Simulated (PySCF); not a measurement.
Structure problem from calculated spectra and properties.

Formula: C4H8O2.

| Property | Result |
| --- | --- |
| 13C NMR | chemical shifts (computed TMS as zero) by class: 180.0 (1 C), 34.0 (1 C), 20.0 (2 C) ppm [GIAO PBE0/pcSseg-1] |
| 1H NMR | chemical shifts (computed TMS as zero) by class: 5.59 (1 H), 2.26 (1 H), 1.18 (6 H) ppm [GIAO PBE0/pcSseg-1] |
| Rotational structure | rotational constants A, B, C: 4.937, 3.222, 2.184 GHz [PBE0-D3(BJ)/def2-SVP] |
| NMR, other nuclei | isotropic shieldings of nuclei other than C and H, by class: -101 (1 O), 125 (1 O) ppm [GIAO PBE0/pcSseg-1] |
| Dipole | 1.68 D [PBE0/pcSseg-1] |
| Couplings | largest of the computed one-bond spin–spin couplings (means over like bonds): 13C–1H +134.8 (×6), 13C–1H +130.1, 17O–1H -74.9, 13C–13C +57.5, 13C–13C +36.8 (×2), 17O–13C +34.4, 17O–13C +31.1 Hz [B3LYP/pcJ-1, spin–dipole term left out] |

Electronic properties: PySCF, gas phase, density fitting. Levels stand in brackets. One conformer (not necessarily the lowest) at the PBE0-D3(BJ)/def2-SVP geometry, without solvent, vibrations or thermal averaging. NMR classes are plain means over equivalent atoms (diastereotopic ones count apart unless rotation or inversion swaps them), as if these changed places fast.

Problem. What is the compound? Reason from the data.

Solution. Numbering: `[CH3:1][CH:2]([CH3:3])[C:4](=[O:5])[OH:6]`. Its formula, C4H8O2, gives 1 degree of unsaturation: 0 rings and 1 π bond in the structure found. 4 carbons fall into 3 classes; from least to most shielded: carboxylic acid carbon [C4] (180.0 ppm), sp3 carbon next to a carbonyl [C2] (34.0 ppm), methyl carbon [C1/C3] (20.0 ppm, 2 C, up to 2.5 ppm apart in this geometry). Hydrogen classes from least to most shielded: 1 H on an acid hydroxyl oxygen, O6 (5.59 ppm), 1 H on an sp3 carbon next to a carbonyl, C2 (2.26 ppm), 6 H on 2 methyl carbons, C1/C3 (1.18 ppm, a mean of values up to 1.0 ppm apart in this geometry). The other shieldings belong to: -101 ppm, acid carbonyl oxygen [O5]; 125 ppm, acid hydroxyl oxygen [O6]. The couplings run between: +134.8 Hz, methyl carbon [C1] and its hydrogen (with 5 like pairs); +130.1 Hz, sp3 carbon next to a carbonyl [C2] and its hydrogen; -74.9 Hz, acid hydroxyl oxygen [O6] and its hydrogen; +57.5 Hz, sp3 carbon next to a carbonyl [C2] and carboxylic acid carbon [C4]; +36.8 Hz, methyl carbon [C1] and sp3 carbon next to a carbonyl [C2] (with 1 like pair); +34.4 Hz, acid hydroxyl oxygen [O6] and carboxylic acid carbon [C4]; +31.1 Hz, acid carbonyl oxygen [O5] and carboxylic acid carbon [C4]. The optimised geometry has point group C1 and is an asymmetric top. Structure: isobutyric acid, `CC(C)C(=O)O`. Computed isomers that give other values at the same levels: `CCC(=O)OC` (13C chemical shifts (computed TMS as zero) by class: 178.9 (1 C), 51.7 (1 C), 28.3 (1 C), 9.6 (1 C) ppm). The assignments are read from this structure; whether some other isomer fits the data as well wasn't checked.

Conformer computed: `[CH3:1][CH:2]([CH3:3])[C:4](=[O:5])[OH:6]`: C1–C2–C4–O5 3°, H–O6–C4–C2 180°.

Wall time of the runs with 14 atoms in the input: PBE0/pcSseg-1 NMR shielding (2 runs), 9.5 to 11 s each; B3LYP/pcJ-1 indirect spin-spin coupling, 20 s; PBE0-D3(BJ)/def2-SVP geometry optimisation, 20 s. They ran on one thread (processor not recorded). Each time covers all that its run computed.
